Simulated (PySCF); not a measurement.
**UCCSDT/STO-6G run of BH2Cl− (SMILES [BH2-]Cl)**

Aim: the vertical doublet–quartet gap of BH2Cl− at UCCSDT/STO-6G, from 2 runs. The job is set up through a Python script.

The calculation is run with PySCF 2.14.0.

10 further runs of the same task are left out: 1 that didn't finish, 9 set aside as unsound or not needed.

**1. The molecule**

BH2Cl− has 4 atoms, charge -1, and is taken as a doublet. As SMILES, `[BH2-]Cl`. The coordinates come from a GFN2-xTB relaxation.

Bond lengths: B1–Cl2 1.923 Å, B1–H3 1.212 Å, B1–H4 1.212 Å. Angles: Cl2–B1–H3 107.8°, Cl2–B1–H4 107.8°, H3–B1–H4 115.8°.

**2. The energy at UCCSDT/STO-6G**

input.py reads:

```python
from pyscf import gto, scf, cc

system = gto.M(
    atom='''
B     -0.137459    -0.367212    -0.637348
Cl     2.627022     0.117843     1.671935
H     -1.821639    -1.422113     0.500078
H     -0.667943     1.671463    -1.534665
''',
    unit='bohr',
    charge=-1,
    verbose=3,
    basis='sto-6g',
    spin=1,
    max_memory=1860,
)

myscf = scf.UHF(system)
myscf.conv_tol = 1e-10
myscf.kernel()
if not myscf.converged:
    myscf = myscf.newton().run(myscf.mo_coeff, myscf.mo_occ)

mycc = cc.CCSDT(myscf, frozen=6)
mycc.kernel()
e_final = mycc.e_tot
print(f'total energy: {e_final:.8f} hartree')
```

The run is started by

```bash
$ OMP_NUM_THREADS=1 python input.py
```

Output:

```text
converged SCF energy = -483.655305661015  <S^2> = 0.75546173  2S+1 = 2.0054543
_make_eris_incore_UCCSDT

WARN: A large `blksize_v_aaa` is being used, which may cause large memory consumption
      for storing contraction intermediates. If memory is sufficient, consider using
      `pyscf.cc.uccsdt_highm.UCCSDT` instead.

WARN: A large `blksize_v_aab` is being used, which may cause large memory consumption
      for storing contraction intermediates. If memory is sufficient, consider using
      `pyscf.cc.uccsdt_highm.UCCSDT` instead.

UCCSDT converged
E(UCCSDT) = -483.7019584158856   E_corr = -0.04665275487100731
E_corr(same-spin) = -0.00160275234334087
E_corr(oppo-spin) = -0.0450500025276664
total energy: -483.70195842 hartree
```

Wall time 0.9 s (1 thread of Arm Neoverse V2, shared host); peak memory 0.1 GiB.

**3. The quartet at the same level**

job.py reads:

```python
from pyscf import gto, cc

system = gto.M(
    atom='''
B     -0.072740    -0.194320    -0.337270
Cl     1.390160     0.062360     0.884750
H     -0.963970    -0.752550     0.264630
H     -0.353460     0.884500    -0.812110
''',
    basis='sto-6g',
    charge=-1,
    max_memory=1860,
    verbose=3,
    spin=3,
)

calc0 = system.UHF()
calc0.conv_tol = 1e-10
calc0.kernel()
if not calc0.converged:
    calc0 = calc0.newton().run(calc0.mo_coeff, calc0.mo_occ)

mycc = cc.CCSDT(calc0, frozen=6)
mycc.kernel()
e_final = mycc.e_tot
print('E = %.10f Eh' % e_final)
```

The run is started by

```bash
$ OMP_NUM_THREADS=1 python job.py
```

Output:

```text
WARN: HOMO 0.32017277020114 >= LUMO -0.315428658447961

WARN: HOMO 0.395320374606889 >= LUMO 0.278322702109271

WARN: HOMO 0.349806029151446 >= LUMO 0.278253423226572

WARN: HOMO 0.352011113670461 >= LUMO 0.282684368692206

WARN: HOMO 0.350292781231688 >= LUMO 0.286196858635504

WARN: HOMO 0.352181836645897 >= LUMO 0.296324877240101

WARN: HOMO 0.351987308153949 >= LUMO 0.279772365936641

WARN: HOMO 0.353508268539054 >= LUMO 0.290678613256483

WARN: HOMO 0.353162094487099 >= LUMO 0.28859394346521

WARN: HOMO 0.35319850012247 >= LUMO 0.288838264634588

WARN: HOMO 0.353156390465642 >= LUMO 0.288679028669682

WARN: HOMO 0.353164201419407 >= LUMO 0.28869569421995

WARN: HOMO 0.35316106388967 >= LUMO 0.288677811208582

WARN: HOMO 0.353163974927508 >= LUMO 0.288688691666823

WARN: HOMO 0.353159196355384 >= LUMO 0.288685242917643

WARN: HOMO 0.353157535685852 >= LUMO 0.288685575312361

WARN: HOMO 0.353156381470019 >= LUMO 0.288682680826304

WARN: HOMO 0.353156151164052 >= LUMO 0.288684596971762

WARN: HOMO 0.353156199903162 >= LUMO 0.288682585541705

WARN: HOMO 0.353155897780112 >= LUMO 0.288685102303728

WARN: HOMO 0.353155524725846 >= LUMO 0.28868331932249

WARN: HOMO 0.353155658827484 >= LUMO 0.288683821781494

converged SCF energy = -483.21529286559  <S^2> = 3.7528328  2S+1 = 4.0014162
_make_eris_incore_UCCSDT

WARN: A large `blksize_v_aaa` is being used, which may cause large memory consumption
      for storing contraction intermediates. If memory is sufficient, consider using
      `pyscf.cc.uccsdt_highm.UCCSDT` instead.

WARN: A large `blksize_v_aab` is being used, which may cause large memory consumption
      for storing contraction intermediates. If memory is sufficient, consider using
      `pyscf.cc.uccsdt_highm.UCCSDT` instead.

UCCSDT converged
E(UCCSDT) = -483.257803304823   E_corr = -0.04251043923281171
E_corr(same-spin) = -0.00590796504714846
E_corr(oppo-spin) = -0.0366024741856632
E = -483.2578033048 Eh
```

Wall time 1.2 s (1 thread of Arm Neoverse V2, shared host); peak memory 0.12 GiB.

**4. Summary of results**

At UCCSDT/STO-6G, 6 core orbitals frozen:

| quantity | value |
| --- | --- |
| doublet: total energy | -483.70196 Eh |
| doublet: HOMO energy (Hartree–Fock orbitals) (highest over α and β) | 1.30 eV |
| doublet: LUMO energy (Hartree–Fock orbitals) (lowest over α and β) | 17.54 eV |
| doublet: correlation energy (6 core orbitals frozen) | -46.7 mEh |
| doublet: ⟨S²⟩ of the reference determinant | 0.755 |
| doublet: T1 diagnostic | 0.006 |
| quartet: total energy | -483.25780 Eh |
| quartet: HOMO energy (Hartree–Fock orbitals) (highest over α and β) | 9.61 eV |
| quartet: correlation energy (6 core orbitals frozen) | -42.5 mEh |
| quartet: ⟨S²⟩ of the reference determinant | 3.753 |
| quartet: T1 diagnostic | 0.025 |
| vertical energy of the quartet above the doublet | 12.086 eV |

At this shape the quartet lies 12.09 eV (279 kcal/mol) above the doublet. For an anion a state so high probably lies above electron detachment. In a minimal basis such a difference can be off by several eV, whatever the method. The HOMO (doublet) lies at positive energy, 1.30 eV: the electron is unbound at this level or held by a compact basis; values depend on the basis. The HOMO (quartet) lies at positive energy, 9.61 eV: the electron is unbound at this level or held by a compact basis; values depend on the basis.
